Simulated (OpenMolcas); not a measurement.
# A workflow on C3H7NO (propionamide)

We compute a single-point energy (singlet C3H7NO, HF/ANO-S-MB), then the vertical excitations (singlet C3H7NO, CASSCF(8,8)/ANO-S-VDZ), then the vertical excitations (singlet C3H7NO, CASPT2(8,8)/ANO-S-VDZ), then the energy (singlet C3H7NO, CASPT2(8,8)/ANO-S-VDZ) of C3H7NO. 

The calculation is run with OpenMolcas 26.06.

## 1. The molecule

C3H7NO has 12 atoms, charge 0, and is taken as a singlet. SMILES: `CCC(N)=O`. Geometry: relaxed at GFN2-xTB. This is one conformer, not always the lowest.

Bond lengths: C1–C2 1.529 Å, C2–C3 1.518 Å, C3–N4 1.355 Å, C3–O5 1.209 Å, C1–H6 1.088 Å, C1–H7 1.087 Å, C1–H8 1.088 Å, C2–H9 1.092 Å, C2–H10 1.090 Å, N4–H11 1.004 Å, N4–H12 1.006 Å. Some angles: C1–C2–C3 110.1°, C2–C3–N4 114.0°, C2–C3–O5 123.9°, N4–C3–O5 122.1°, C1–C2–H9 110.2°, C1–C2–H10 109.6°, C3–C2–H9 109.9°, C3–C2–H10 108.1°, C2–C1–H6 110.2°, C2–C1–H7 110.0°.

## 2. A single-point energy at HF/ANO-S-MB (run 1)

File input.xyz:

```xyz
12

C     -0.678700     1.284950    -0.208770
C      0.268980     0.463170     0.665520
C      0.860950    -0.679770    -0.139860
N      0.035770    -1.746900    -0.269470
O      1.958310    -0.650710    -0.646520
H     -1.092360     2.113690     0.361130
H     -0.141600     1.687240    -1.063930
H     -1.500650     0.673760    -0.575790
H     -0.264140     0.070190     1.533320
H      1.087820     1.094780     1.009840
H     -0.875880    -1.775000     0.149460
H      0.341500    -2.535400    -0.814920
```

File step1.input:

```
&GATEWAY
Coord=input.xyz
Basis=ANO-S-MB
Group=NoSym
&SEWARD
&SCF
PrOrbitals=0
```

Command:

```console
export MOLCAS_MEM=1860
pymolcas step1.input > step1.log
```

What it wrote:

```text
--- Start Module: gateway ---
[...]
--- Stop Module: gateway /rc=_RC_ALL_IS_WELL_ ---
--- Start Module: seward ---
[...]
      Basis functions           32
--- Stop Module: seward /rc=_RC_ALL_IS_WELL_ ---
[...]
--- Start Module: scf ---
[...]
       Convergence after  13 Iterations
[...]
::    Total SCF energy                               -246.5112513683
[...]
      Total spin, S                                     0.0000000000
[...]
      Total electronic charge=   40.000000
      Total            charge=   -0.000000
[...]
      Dipole Moment (debye):
      Origin of the operator (angstrom)=    0.4760   -0.2835   -0.1329
                   X= -3.2275E+00               Y= -6.3388E-01               Z=  1.0110E+00           Total=  3.4410E+00
      Quadrupole Moment (debye*angstrom):
[...]
--- Stop Module: scf /rc=_RC_ALL_IS_WELL_ ---
[...]
```

Run time: 2 s. Hardware: 1 thread of Arm Neoverse V2, shared host; peak memory 0.37 GiB.

## 3. The excited states at CASSCF(8,8)/ANO-S-VDZ (3 states averaged) (run 2)

input.xyz is that of step 2.

File step2.inp:

```
* C3H7NO CASSCF

&GATEWAY
  Coord = input.xyz
  Basis = ANO-S-MB
  Group = NoSym

&SEWARD

&RASSCF
  FileOrb = $CurrDir/step1.ScfOrb
  Spin = 1
  Nactel = 8 0 0
  Inactive = 16
  Ras2 = 8
  CIRoot = 3 3 1
  OrbListing = Nothing
>>> COPY $Project.RunFile RUNFIL1
>>> COPY $Project.RasOrb INPORB

&GATEWAY
  Coord = input.xyz
  Basis = ANO-S-VDZ
  Group = NoSym

&SEWARD
>>> COPY $Project.RunFile RUNFIL2

&EXPBAS

&RASSCF
  FileOrb = $Project.ExpOrb
  Spin = 1
  Nactel = 8 0 0
  Inactive = 16
  Ras2 = 8
  CIRoot = 3 3 1
  OrbListing = Nothing
  OrbAppear = Compact
```

Command:

```console
export MOLCAS_MEM=1860
pymolcas step2.inp > step2.log
```

What it wrote:

```text
--- Start Module: gateway ---
[...]
      Basis functions           32
[...]
      Number of active orbitals                  8
[...]
      Spin quantum number                      0.0
[...]
      Active orbitals                            8
[...]
      Number of CSFs                          1764
[...]
      Number of root(s) required                 3
[...]
      Convergence after 23 iterations
[...]
      Natural orbitals and occupation numbers for root  1
      sym 1:   1.913317   1.985759   1.983006   1.993114   0.092338   0.013583   0.002302   0.016581
      Natural orbitals and occupation numbers for root  2
      sym 1:   1.997257   1.983005   0.998940   1.999257   1.001067   0.002705   0.001096   0.016673
      Natural orbitals and occupation numbers for root  3
      sym 1:   1.948977   1.983226   1.876229   1.145184   0.903760   0.122250   0.003070   0.017304
      ************************************************************************************************************************
      *                                                    Final results                                                     *
[...]
::    RASSCF root number  1 Total energy:   -246.57225589
::    RASSCF root number  2 Total energy:   -246.37858806
::    RASSCF root number  3 Total energy:   -246.23546217
[...]
      Basis functions           59
[...]
      Convergence after 19 iterations
[...]
      Natural orbitals and occupation numbers for root  1
      sym 1:   1.936550   1.981956   1.976653   1.994785   0.066053   0.022869   0.003287   0.017847
      Natural orbitals and occupation numbers for root  2
      sym 1:   1.999662   1.981744   0.995996   1.987116   1.000502   0.004644   0.012029   0.018308
      Natural orbitals and occupation numbers for root  3
      sym 1:   1.962952   1.982165   1.951393   1.045581   0.973759   0.047325   0.016961   0.019865
      ************************************************************************************************************************
      *                                                    Final results                                                     *
[...]
::    RASSCF root number  1 Total energy:   -246.99009598
::    RASSCF root number  2 Total energy:   -246.77992883
::    RASSCF root number  3 Total energy:   -246.68583251
[...]
      Total electronic charge=   40.000000
      Total            charge=   -0.000000
[...]
      Dipole Moment (debye):
      Origin of the operator (angstrom)=    0.4760   -0.2835   -0.1329
                   X= -6.0006E+00               Y= -2.7802E+00               Z=  1.4381E+00           Total=  6.7680E+00
      Quadrupole Moment (debye*angstrom):
[...]
```

Wall time 9.6 s (1 thread of Arm Neoverse V2, shared host); peak memory 0.39 GiB.

The roots found:

```
excited state  energy (eV)
            1        5.719
            2        8.279
```

Run 3 isn't shown in full; the table further down has it.

## 4. The distorted shape: the energy at CASPT2(8,8)/ANO-S-VDZ (ipea shift 0.25 Eh, pt2 variant SS) (run 4)

File step4.input:

```
&GATEWAY
  Coord
  12
  angstrom
  C       -0.737904       1.399258      -0.128222
  C        0.209776       0.577478       0.746068
  C        0.860950      -0.679770      -0.139860
  N        0.035770      -1.746900      -0.269470
  O        1.958310      -0.650710      -0.646520
  H       -1.151564       2.227998       0.441678
  H       -0.200804       1.801548      -0.983382
  H       -1.559854       0.788068      -0.495242
  H       -0.323344       0.184498       1.613868
  H        1.028616       1.209088       1.090388
  H       -0.875880      -1.775000       0.149460
  H        0.341500      -2.535400      -0.814920
  Basis = ANO-S-VDZ
  Group = NoSym

&SEWARD

&RASSCF
  FileOrb = $CurrDir/step2.RasOrb
  Spin = 1
  Nactel = 8 0 0
  Inactive = 16
  Ras2 = 8
  OrbListing = Nothing
  OrbAppear = Compact

&CASPT2
  Imaginary = 0.2

&RASSI
  NrOfJobIphs = 1 all
  IphNames
  JOBMIX
  EJob
```

Command:

```console
export MOLCAS_MEM=1860
pymolcas step4.input > step4.log
```

What it wrote:

```text
--- Start Module: gateway ---

                                              &GATEWAY

                       available to each process: 1.9 GB of memory, 1 thread

++    Symmetry information:
      ---------------------

                    Character Table for C1

                             E
                    a        1  x, y, xy, Rz, z, xz, Ry, yz, Rx, I
--

++    Basis set information:
      ----------------------

      Basis set label: C.ANO-S...3S2P.

      Electronic valence basis set:
      ------------------
      Associated Effective Charge   6.000000 au
      Associated Actual Charge      6.000000 au
      Nuclear Model: Point charge

[... 176 lines left out ...]
      Nuclear repulsion energy =  175.85139595
[... 78 lines left out ...]
      No convergence after200 iterations
[... 10 lines left out ...]
      printout of CI-coefficients larger than  0.05 for root  1
[... 1 line left out ...]
      conf/sym  11111111     Coeff  Weight
[... 11 lines left out ...]
      *                                                    Final results                                                     *
[... 6 lines left out ...]
      RASSCF energy for state  1                   -246.99615164
[... 12 lines left out ...]
::    RASSCF root number  1 Total energy:   -246.99615164
[... 29 lines left out ...]
      Dipole Moment (debye):
[... 51 lines left out ...]
--

      Average orbitals are written to the RASORB file
      Natural orbitals for root   1 are written to the RASORB.1 file
      Spin density orbitals for root   1 are written to the SPDORB.1 file

--- Stop Module: rasscf /rc=_RC_NOT_CONVERGED_ ---
--- Module rasscf spent 18 seconds ---

.#######################.
.# Convergence problem #.
.#######################.

    Timing: Wall=20.31 User=17.89 System=2.05
```

It took 21 s on 1 thread of Arm Neoverse V2, shared host; peak memory 0.39 GiB.

The iterations ended before the threshold was met.

## 5. All runs side by side

```csv
run,level,task,active rule,partner,energy (Eh),dipole moment (D) of the reference,wall time
1,HF/ANO-S-MB,energy,–,base,-246.511251,3.44,2 s
2,"CASSCF(8,8)/ANO-S-VDZ (3 states averaged)",excited,frontier window,base,-246.990096,4.19,9.6 s
3,"CASPT2(8,8)/ANO-S-VDZ (ipea shift 0.25 Eh, pt2 variant MS, 3 states averaged)",excited,frontier window,base,-247.373649,4.19,9 s
4,"CASPT2(8,8)/ANO-S-VDZ (ipea shift 0.25 Eh, pt2 variant SS)",energy,frontier window,C2–C3 1.67 Å,not converged,–,21 s
```

## 6. Outcome

| quantity | value |
| --- | --- |
| run 3, CASPT2(8,8)/ANO-S-VDZ: energy of the lowest of 3 roots | -247.37365 Eh |
| run 3, CASPT2(8,8)/ANO-S-VDZ: dipole moment (CASSCF density) | 4.19 D |
| run 3, CASPT2(8,8)/ANO-S-VDZ: lowest excitation energy within this active space | 5.82 eV |

What this shows: In run 1 the basis is minimal, so the values are rough. All runs together took 41 s, the longest 21 s. 1 of the 4 runs did not end normally.
